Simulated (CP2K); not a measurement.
# HOF (hypofluorous acid) at PBEsol0/ccGRB-D (core potential, admm exchange BECKE88X, admm type ADMM2, ngrids 5), part 2 of 2

CP2K 2026.2.

### Step 3. The distorted shape, same level

Input file molecule.inp:

```
&GLOBAL
  PROJECT molecule
  RUN_TYPE ENERGY_FORCE
  PRINT_LEVEL MEDIUM
&END GLOBAL
&FORCE_EVAL
  METHOD QS
  &DFT
    BASIS_SET_FILE_NAME BASIS_ccGRB_UZH
    BASIS_SET_FILE_NAME BASIS_ADMM_UZH
    POTENTIAL_FILE_NAME POTENTIAL_UZH
    CHARGE 0
    MULTIPLICITY 1
    &QS
      METHOD GAPW_XC
      EPS_DEFAULT 1.0E-10
    &END QS
    &MGRID
      CUTOFF 320
      REL_CUTOFF 40
      NGRIDS 5
    &END MGRID
    &POISSON
      PERIODIC NONE
      POISSON_SOLVER WAVELET
    &END POISSON
    &SCF
      SCF_GUESS ATOMIC
      EPS_SCF 1.0E-07
      MAX_SCF 80
      ADDED_MOS 5
      &DIAGONALIZATION
        ALGORITHM STANDARD
      &END DIAGONALIZATION
      &MIXING
        METHOD DIRECT_P_MIXING
        ALPHA 0.4
      &END MIXING
    &END SCF
    &XC
      &XC_FUNCTIONAL
        &HYB_GGA_XC_PBE_SOL0
        &END HYB_GGA_XC_PBE_SOL0
      &END XC_FUNCTIONAL
      &HF
        FRACTION 0.25
        &SCREENING
          EPS_SCHWARZ 1.0E-09
          SCREEN_ON_INITIAL_P F
        &END SCREENING
        &INTERACTION_POTENTIAL
          POTENTIAL_TYPE COULOMB
        &END INTERACTION_POTENTIAL
        &MEMORY
          MAX_MEMORY 1050
        &END MEMORY
      &END HF
    &END XC
    &AUXILIARY_DENSITY_MATRIX_METHOD
      ADMM_TYPE ADMM2
      EXCH_CORRECTION_FUNC BECKE88X
    &END AUXILIARY_DENSITY_MATRIX_METHOD
    &LOCALIZE
      METHOD CRAZY
      OPERATOR BERRY
      EPS_LOCALIZATION 1.0E-5
      &PRINT
        &WANNIER_CENTERS
          IONS+CENTERS T
          FILENAME =centres.xyz
        &END WANNIER_CENTERS
        &WANNIER_SPREADS
          FILENAME =spreads.txt
        &END WANNIER_SPREADS
      &END PRINT
    &END LOCALIZE
    &PRINT
      &MOMENTS
        PERIODIC F
        REFERENCE COM
        MAX_MOMENT 1
      &END MOMENTS
      &MO ON
        ENERGIES T
        OCCUPATION_NUMBERS T
        NDIGITS 6
        &EACH
          QS_SCF 0
        &END EACH
        ADD_LAST NUMERIC
      &END MO
      &LOWDIN ON
      &END LOWDIN
      &HIRSHFELD OFF
      &END HIRSHFELD
    &END PRINT
  &END DFT
  &SUBSYS
    &CELL
      ABC [angstrom] 8.8 8.8 8.8
      PERIODIC NONE
    &END CELL
    &COORD
      UNIT bohr
      O      0.9456492    -0.3134772     0.4768251
      F     -0.3601478     1.9168588     0.0480671
      H     -0.5184671    -1.5493165    -0.3867192
    &END COORD
    &TOPOLOGY
      &CENTER_COORDINATES
      &END CENTER_COORDINATES
    &END TOPOLOGY
    &KIND O
      BASIS_SET ORB ccGRB-D-q6
      BASIS_SET AUX_FIT admm-dzp-q6
      POTENTIAL GTH-PBE0-q6
    &END KIND
    &KIND F
      BASIS_SET ORB ccGRB-D-q7
      BASIS_SET AUX_FIT admm-dzp-q7
      POTENTIAL GTH-PBE0-q7
    &END KIND
    &KIND H
      BASIS_SET ORB ccGRB-D-q1
      BASIS_SET AUX_FIT admm-dzp-q1
      POTENTIAL GTH-PBE0-q1
    &END KIND
  &END SUBSYS
  &PRINT
    &FORCES ON
    &END FORCES
  &END PRINT
&END FORCE_EVAL
```

The run is started by

```console
$ OMP_NUM_THREADS=1 cp2k.psmp -i molecule.inp > molecule.out 2>&1
```

The log of the run:

```text
CP2K| version string:                                       CP2K version 2026.2
 CP2K| Input file name                                              molecule.inp

 GLOBAL| Basis set file name                                     BASIS_ccGRB_UZH
 GLOBAL| Potential file name                                       POTENTIAL_UZH
 GLOBAL| Coordinate file name                                      __STD_INPUT__
 GLOBAL| Method name                                                        CP2K
 GLOBAL| Project name                                                   molecule
 GLOBAL| Run type                                                   ENERGY_FORCE
 GLOBAL| FFT library                                                       FFTW3
 GLOBAL| Diagonalization library                                       ScaLAPACK
 GLOBAL| Global print level                                               MEDIUM
 GLOBAL| Total number of message passing processes                             1
 GLOBAL| Number of threads for this process                                    1
 GLOBAL| CPU model name                                                  UNKNOWN

 CELL| Volume [angstrom^3]:                                           681.472000
 CELL| Vector a [angstrom]:       8.800     0.000     0.000   |a| =     8.800000
 CELL| Vector b [angstrom]:       0.000     8.800     0.000   |b| =     8.800000
 CELL| Vector c [angstrom]:       0.000     0.000     8.800   |c| =     8.800000
 CELL| Angle (b,c), alpha [degree]:                                    90.000000
 CELL| Angle (a,c), beta  [degree]:                                    90.000000
 CELL| Angle (a,b), gamma [degree]:                                    90.000000
 CELL| Numerically orthorhombic:                                             YES
 CELL| Periodicity                                                          NONE

 GENERATE|  Preliminary Number of Bonds generated:                             0
 GENERATE|  Achieved consistency in connectivity generation.

 DFT| Spin restricted Kohn-Sham (RKS) calculation                            RKS
 DFT| Multiplicity                                                             1
 DFT| Number of spin states                                                    1
 DFT| Charge                                                                   0
 DFT| Self-interaction correction (SIC)                                       NO
 DFT| Cutoffs: density                                              1.000000E-10
 DFT|          gradient                                             1.000000E-10
 DFT|          tau                                                  1.000000E-10
 DFT|          cutoff_smoothing_range                               0.000000E+00
 DFT| XC density smoothing                                                  NONE
 DFT| XC derivatives                                                          PW

 FUNCTIONAL| HYB_GGA_XC_PBE_SOL0:
 FUNCTIONAL| {scale=1.000, spin-unpolarized}

 QS| Method:                                                             GAPW_XC
 QS| Density plane wave grid type                        NON-SPHERICAL FULLSPACE
 QS| Number of grid levels:                                                    5
 QS| Density cutoff [a.u.]:                                                160.0
 QS| Multi grid cutoff [a.u.]: 1) grid level                               160.0
 QS|                           2) grid level                                53.3
 QS|                           3) grid level                                17.8
 QS|                           4) grid level                                 5.9
 QS|                           5) grid level                                 2.0
 QS| Grid level progression factor:                                          3.0
 QS| Relative density cutoff [a.u.]:                                        20.0
 QS| Interaction thresholds: eps_pgf_orb:                                1.0E-05
 QS|                         eps_filter_matrix:                          0.0E+00
 QS|                         eps_core_charge:                            1.0E-12
 QS|                         eps_rho_gspace:                             1.0E-10
 QS|                         eps_rho_rspace:                             1.0E-10
 QS|                         eps_gvg_rspace:                             1.0E-05
 QS|                         eps_ppl:                                    1.0E-02
 QS|                         eps_ppnl:                                   1.0E-07
 QS| GAPW_XC|      One center basis from orbital basis primitives
 QS| GAPW_XC|                eps_fit:                                    1.0E-04
 QS| GAPW_XC|                eps_iso:                                    1.0E-12
 QS| GAPW_XC|                eps_svd:                                    1.0E-08
 QS| GAPW_XC|atom-r-grid: quadrature:                 GC_LOG
 QS| GAPW_XC|   atom-s-grid:  max l :                                          4

 ADMM| Specific ADMM type specified                                        ADMM2
 ADMM| Density matrix purification method                                   NONE
 ADMM| Orbital projection on ADMM basis
 ADMM| eps_filter                                                0.000000000
 ADMM| Exchange functional in correction term                            Becke88

 ATOMIC KIND INFORMATION

  1. Atomic kind: O                                     Number of atoms:       1

     Orbital Basis Set                                                ccGRB-D-q6

[... 218 lines left out ...]
  Step     Update method      Time    Convergence         Total energy    Change
[... 20 lines left out ...]
  *** SCF run converged in    17 steps ***
[... 8 lines left out ...]
  Core Hamiltonian energy:                                     29.98635063584481
  Hartree energy:                                              45.86597828599364
  Exchange-correlation energy:                                 -5.86803194352465
  Hartree-Fock Exchange energy:                                -1.74658934571419
[... 1 line left out ...]
  GAPW_XC| Exc from hard and soft atomic rho1:                 -0.60021380285740

  Total energy:                                               -40.52763115168849

 MO| EIGENVALUES AND OCCUPATION NUMBERS
 MO|
 MO|  Index      Eigenvalue [a.u.]        Eigenvalue [eV]             Occupation
 MO|      1              -1.309463             -35.632301               2.000000
 MO|      2              -0.975686             -26.549777               2.000000
 MO|      3              -0.573037             -15.593124               2.000000
[... 8 lines of this table left out ...]
 MO|     12               0.602536              16.395849               0.000000
 MO| Sum:                                                              14.000000
 MO| E(Fermi):           -0.311246 a.u.         -8.469448 eV
 MO| Band gap:            0.297036 a.u.          8.082764 eV

 !-----------------------------------------------------------------------------!
                     Mulliken Population Analysis

 #  Atom  Element  Kind  Atomic population                           Net charge
       1     O        1          6.111668                             -0.111668
       2     F        2          7.154631                             -0.154631
       3     H        3          0.733701                              0.266299
 # Total charge                             14.000000                  0.000000

 !-----------------------------------------------------------------------------!

 LOWDIN POPULATION ANALYSIS

 #  Atom  Element  Kind  Atomic population                           Net charge
       1     O        1          5.998666                              0.001334
       2     F        2          7.060378                             -0.060378
       3     H        3          0.940955                              0.059045
 # Total charge                             14.000000                 -0.000000

 ELECTRIC/MAGNETIC MOMENTS
  Reference Point [Bohr]              8.31686406      8.95978582      8.49615936
  Charges
    Electronic=    -14.00000000    Core=    14.00000000    Total=     0.00000000
  Dipoles are based on the traditional operator.
  Dipole moment [Debye]
    X= -0.1050430E+01 Y= -0.1702591E+01 Z= -0.7030562E+00  Total=      2.1204968

 LOCALIZE| The spread relative to a set of orbitals is computed
 LOCALIZE| Orbitals to be localized: All orbitals
 LOCALIZE| If fractional occupation, fully occupied MOs are those
           within occupation tolerance of       0.00000001
 LOCALIZE| Spread defined by the Berry phase operator
 LOCALIZE| Optimal unitary transformation generated by Crazy angle algorithm
 LOCALIZE| maximum angle:       0.20000000
 LOCALIZE| scaling:       1.00000000
 LOCALIZE| use diag:F

 LOCALIZATION| Spin    1 The first      7 occupied orbitals are localized,
               with energies from    -1.309463 to    -0.311246 [a.u.].

 LOCALIZATION| Computing localization properties for OCCUPIED ORBITALS. Spin:  1
    Spread Functional     sum_in -w_i ln(|z_in|^2)    sum_in w_i(1-|z_in|^2)
                          sum_in w_i(1-|z_in|^2)/n
    Initial Spread (Berry) :                24.4069089394       21.9748958163
                                             3.1392708309
 CRAZY|   Iter            value        gradient   Max. eval       limit
 CRAZY|      1 446.564349138341      0.1576E+03  0.9084E+00  0.2000E+00
 CRAZY|      2 403.877854097348      0.3402E+02  0.6346E+00  0.2000E+00
 CRAZY|      3 397.906033215898      0.8414E+01  0.3228E+00  0.2000E+00
[... 1079 lines of this table left out ...]
 CRAZY|   1083 397.270857206875      0.9918E-05  0.2721E-06  0.2000E+00
    Localization  for spin   1 converged in   1083 iterations
    Spread Functional     sum_in -w_i ln(|z_in|^2)    sum_in w_i(1-|z_in|^2)
                          sum_in w_i(1-|z_in|^2)/n
    Total Spread (Berry) :                  10.4520883421       10.0629883697
                                             1.4375697671

 ENERGY| Total FORCE_EVAL ( QS ) energy [hartree]            -40.527631151688524

 FORCES| Atomic forces [hartree/bohr]
 FORCES|   Atom     x               y               z               |f|
 FORCES|      1 -4.26059456E-02 -6.46371505E-02 -2.81395560E-02   8.23714904E-02
 FORCES|      2 -1.24137544E-02  3.23354013E-02 -1.89101047E-03   3.46879719E-02
 FORCES|      3  5.32700638E-02  3.25883489E-02  3.01538545E-02   6.93466302E-02
 FORCES| Sum    -1.74963619E-03  2.86599711E-04  1.23287958E-04
 FORCES| Total atomic force                                       1.77723553E-03

 MEMORY| Estimated peak process memory [MiB]                                 552

 -------------------------------------------------------------------------------
 ----                             MULTIGRID INFO                            ----
 -------------------------------------------------------------------------------
 count for grid        1:           7151          cutoff [a.u.]          160.00
 count for grid        2:           3395          cutoff [a.u.]           53.33
 count for grid        3:           1041          cutoff [a.u.]           17.78
 count for grid        4:             69          cutoff [a.u.]            5.93
 count for grid        5:             10          cutoff [a.u.]            1.98
 total gridlevel count  :          11666

 -------------------------------------------------------------------------------
 -                                                                             -
 -                                T I M I N G                                  -
 -                                                                             -
 -------------------------------------------------------------------------------
 SUBROUTINE                       CALLS  ASD         SELF TIME        TOTAL TIME
                                MAXIMUM       AVERAGE  MAXIMUM  AVERAGE  MAXIMUM
 CP2K                                 1  1.0    0.029    0.029   18.300   18.300
 qs_forces                            1  2.0    0.000    0.000   17.994   17.994
 qs_energies                          1  3.0    0.000    0.000   17.059   17.059
 scf_env_do_scf                       1  4.0    0.000    0.000   16.523   16.523
 scf_env_do_scf_inner_loop           17  5.0    0.001    0.001   16.523   16.523
 rebuild_ks_matrix                   18  6.8    0.000    0.000   15.780   15.780
 qs_ks_build_kohn_sham_matrix        18  7.8    0.002    0.002   15.780   15.780
 qs_ks_update_qs_env                 17  6.0    0.000    0.000   14.846   14.846
 qs_vxc_create                       36  8.8    0.001    0.001    9.997    9.997
 xc_vxc_pw_create                    36  9.8    0.146    0.146    9.996    9.996
 fft_wrap_pw1pw2                    901 11.2    0.011    0.011    9.267    9.267
 fft_wrap_pw1pw2_160                469 12.6    0.076    0.076    8.835    8.835
 xc_rho_set_and_dset_create          36 10.8    0.427    0.427    6.455    6.455
 fft3d_s                            902 13.2    5.877    5.877    5.883    5.883
 xc_pw_derive                       216 11.8    0.002    0.002    4.534    4.534
 -------------------------------------------------------------------------------

 -------------------------------------------------------------------------------
```

It also wrote spreads.txt:

```text
7
1_0
     1      1.23474405      1.19875547
     2      1.58128976      1.52225064
     3      1.22126890      1.18561138
     4      1.77687079      1.69182386
     5      1.58005191      1.52130596
     6      1.21253980      1.17736660
     7      1.84532314      1.76587446
 Total    10.4520883421   10.0629883697
```

Wall time 19 s (1 thread of Arm Neoverse V2, shared host); peak memory 0.54 GiB.

Atomic charges (e):

```tsv
atom	Mulliken	Löwdin
O1	-0.112	+0.001
F2	-0.155	-0.060
H3	+0.266	+0.059
```

### Step 4. Summary of results

This closing draws on all 2 parts.

At PBEsol0/ccGRB-D (core potential, admm exchange BECKE88X, admm type ADMM2, ngrids 5):

| quantity | value |
| --- | --- |
| first shape: total energy | -40.53611 Eh |
| first shape: dipole moment | 2.04 D |
| first shape: HOMO energy | -8.74 eV |
| first shape: LUMO energy | -0.97 eV |
| first shape: HOMO–LUMO gap | 7.76 eV |
| first shape: largest force on an atom | 1.752 eV/Å |
| distorted shape: total energy | -40.52763 Eh |
| distorted shape: dipole moment | 2.12 D |
| distorted shape: HOMO energy | -8.47 eV |
| distorted shape: LUMO energy | -0.39 eV |
| distorted shape: HOMO–LUMO gap | 8.08 eV |
| distorted shape: largest force on an atom | 4.236 eV/Å |
| energy change with the atoms displaced | 0.231 eV |

**Reading.** With the atoms displaced the energy rises by 0.23 eV (22.3 kJ/mol). The first shape isn't relaxed at this level, so the change isn't measured from a minimum. The largest force (first shape) is 1.75 eV/Å: the shape isn't a stationary point for this species at this level.
